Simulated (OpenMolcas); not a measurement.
**C3H3NO (SMILES c1cnoc1) at 3 levels**

We compute a comparison of 3 runs (MP2/cc-pVDZ, MP2/aug-cc-pVDZ, RI-MP2/cc-pVTZ) of C3H3NO. 

The calculation is run with OpenMolcas 26.06.

## 1. The system as given

The species is C3H3NO (8 atoms), meant as a singlet with charge 0. SMILES: `c1cnoc1`. The shape is that of a GFN2-xTB optimisation.

Bond lengths: C1–C2 1.414 Å, C2–N3 1.303 Å, N3–O4 1.349 Å, C1–C5 1.363 Å, O4–C5 1.334 Å, C1–H6 1.069 Å, C2–H7 1.071 Å, C5–H8 1.072 Å. Some angles: C1–C2–N3 110.8°, C2–C1–C5 103.0°, C2–N3–O4 107.2°, N3–O4–C5 109.2°, C1–C5–O4 109.7°, C1–C2–H7 128.8°, N3–C2–H7 120.4°, C2–C1–H6 128.3°, C5–C1–H6 128.7°, C1–C5–H8 133.0°.

## 2. A single-point energy at MP2/cc-pVDZ (run 1)

File job.input:

```
&GATEWAY
 BasLib
 $CurrDir
 Coord
 8
 bohr
 C     -0.84013444     0.61074059     1.04086115
 C      1.76328455     0.01067695     1.07880685
 N      2.45925178    -0.99883364    -1.05596006
 O      0.39616218    -1.10333550    -2.55007202
 C     -1.57690086    -0.14584906    -1.30814401
 H     -1.95186032     1.45172540     2.50256431
 H      3.10517907     0.28419591     2.56866693
 H     -3.35496307    -0.10932066    -2.27672314
 Basis
 cc-pVDZ
 Group
 NoSym

&SEWARD

&SCF
 PrOrbitals
 0

&MBPT2
 Frozen
 5
```

The basis set cc-pVDZ is read from a file made from the Basis Set Exchange's data (not shown).

Run with:

```sh
$ export MOLCAS_MEM=1860
$ pymolcas job.input > job.log
```

The program printed:

```text
--- Start Module: gateway ---
[...]
--- Stop Module: gateway /rc=_RC_ALL_IS_WELL_ ---
[...]
      Basis functions           85
[...]
--- Start Module: scf ---
[...]
       Convergence after  13 Iterations
[...]
::    Total SCF energy                               -244.6073523257
[...]
      Total spin, S                                     0.0000000000
[...]
      Total electronic charge=   36.000000
      Total            charge=   -0.000000
[...]
      Dipole Moment (debye):
      Origin of the operator (angstrom)=    0.2354   -0.1862   -0.3298
                   X= -2.2472E+00               Y=  1.2706E+00               Z=  1.8691E+00           Total=  3.1871E+00
      Quadrupole Moment (debye*angstrom):
[...]
--- Stop Module: scf /rc=_RC_ALL_IS_WELL_ ---
[...]
--- Start Module: mbpt2 ---
[...]
WARNING!
Default frozen orbitals as non valence orbitals is overwritten by user input.
Default values:   5
[...]
       Reference weight ( Cref**2 )         =        0.80016
::    Total MBPT2 energy                             -245.3450923736
[...]
      Total MBPT2 calculations                           0.21      0.22
--- Stop Module: mbpt2 /rc=_RC_ALL_IS_WELL_ ---
[...]
```

Wall time 4.5 s (1 thread of Arm Neoverse V2, shared host); peak memory 0.47 GiB.

## 3. A single-point energy at MP2/aug-cc-pVDZ (run 2)

File job.inp:

```
* C3H3NO MP2
&GATEWAY
BasLib=$CurrDir
Coord
8
bohr
C     -0.84013444     0.61074059     1.04086115
C      1.76328455     0.01067695     1.07880685
N      2.45925178    -0.99883364    -1.05596006
O      0.39616218    -1.10333550    -2.55007202
C     -1.57690086    -0.14584906    -1.30814401
H     -1.95186032     1.45172540     2.50256431
H      3.10517907     0.28419591     2.56866693
H     -3.35496307    -0.10932066    -2.27672314
Basis=aug-cc-pVDZ
Group=NoSym
&SEWARD
&SCF
PrOrbitals=0
&MBPT2
Frozen=5
```

The basis set aug-cc-pVDZ is read from a file made from the Basis Set Exchange's data (not shown).

Run with:

```sh
$ export MOLCAS_MEM=1860
$ pymolcas job.inp > job.log
```

The program printed:

```text
--- Start Module: gateway ---
[...]
--- Stop Module: gateway /rc=_RC_ALL_IS_WELL_ ---
[...]
      Basis functions          142
[...]
--- Start Module: scf ---
[...]
       Convergence after  13 Iterations
[...]
::    Total SCF energy                               -244.6216501646
[...]
      Total spin, S                                     0.0000000000
[...]
      Total electronic charge=   36.000000
      Total            charge=   -0.000000
[...]
      Dipole Moment (debye):
      Origin of the operator (angstrom)=    0.2354   -0.1862   -0.3298
                   X= -2.2892E+00               Y=  1.2944E+00               Z=  1.9040E+00           Total=  3.2467E+00
      Quadrupole Moment (debye*angstrom):
[...]
--- Stop Module: scf /rc=_RC_ALL_IS_WELL_ ---
[...]
--- Start Module: mbpt2 ---
[...]
WARNING!
Default frozen orbitals as non valence orbitals is overwritten by user input.
Default values:   5
[...]
       Reference weight ( Cref**2 )         =        0.79148
::    Total MBPT2 energy                             -245.3908658869
[...]
      Total MBPT2 calculations                           1.24      1.30
--- Stop Module: mbpt2 /rc=_RC_ALL_IS_WELL_ ---
[...]
```

It took 24 s on 1 thread of Arm Neoverse V2, shared host; peak memory 1.1 GiB.

## 4. A single-point energy at RI-MP2/cc-pVTZ (RICD fitting) (run 3)

File job.input:

```
&GATEWAY
BasLib = $CurrDir
Coord
8
bohr
C     -0.84013444     0.61074059     1.04086115
C      1.76328455     0.01067695     1.07880685
N      2.45925178    -0.99883364    -1.05596006
O      0.39616218    -1.10333550    -2.55007202
C     -1.57690086    -0.14584906    -1.30814401
H     -1.95186032     1.45172540     2.50256431
H      3.10517907     0.28419591     2.56866693
H     -3.35496307    -0.10932066    -2.27672314
Basis = cc-pVTZ
Group = NoSym
RICD
&SEWARD
&SCF
PrOrbitals = 0
&MBPT2
Frozen = 5
```

The basis set cc-pVTZ is read from a file made from the Basis Set Exchange's data (not shown).

Run with:

```sh
$ export MOLCAS_MEM=1860
$ pymolcas job.input > job.log
```

The program printed:

```text
--- Start Module: gateway ---
[...]
--- Stop Module: gateway /rc=_RC_ALL_IS_WELL_ ---
[...]
      Basis functions          192
[...]
--- Start Module: scf ---
[...]
       Convergence after  13 Iterations
[...]
::    Total SCF energy                               -244.6751841715
[...]
      Total spin, S                                     0.0000000000
[...]
      Total electronic charge=   36.000000
      Total            charge=   -0.000000
[...]
      Dipole Moment (debye):
      Origin of the operator (angstrom)=    0.2354   -0.1862   -0.3298
                   X= -2.2676E+00               Y=  1.2652E+00               Z=  1.8433E+00           Total=  3.1844E+00
      Quadrupole Moment (debye*angstrom):
[...]
--- Stop Module: scf /rc=_RC_ALL_IS_WELL_ ---
[...]
--- Start Module: mbpt2 ---
[...]
WARNING!
Default frozen orbitals as non valence orbitals is overwritten by user input.
Default values:   5
[...]
       Reference weight ( Cref**2 )         =        0.78292
::    Total MBPT2 energy                             -245.5827934121
[...]
--- Stop Module: mbpt2 /rc=_RC_ALL_IS_WELL_ ---
[...]
```

Wall time 18 s (1 thread of Arm Neoverse V2, shared host); peak memory 0.2 GiB.

## 5. The series

| run | level | integral approximation | energy (Eh) | dipole moment (D) of the reference | HOMO energy (eV) | LUMO energy (eV) | wall time |
| --- | --- | --- | --- | --- | --- | --- | --- |
| 1 | MP2/cc-pVDZ | none | -245.345092 | 3.19 | -10.01 | 3.70 | 4.5 s |
| 2 | MP2/aug-cc-pVDZ | none | -245.390866 | 3.25 | -10.09 | 0.83 | 24 s |
| 3 | RI-MP2/cc-pVTZ (RICD fitting) | RICD | -245.582793 | 3.18 | -10.05 | 3.44 | 18 s |

## 6. Results

| quantity | value |
| --- | --- |
| run 3: total energy | -245.58279 Eh |
| run 3: dipole moment (mean-field density) | 3.18 D |
| run 3: HOMO energy (Hartree–Fock orbitals) | -10.05 eV |
| run 3: LUMO energy (Hartree–Fock orbitals) | 3.44 eV |
| run 3: HOMO–LUMO gap (Hartree–Fock orbitals) | 13.49 eV |
| run 3: correlation energy (5 core orbitals frozen) | -907.6 mEh |

All runs together took 47 s, the longest 24 s.
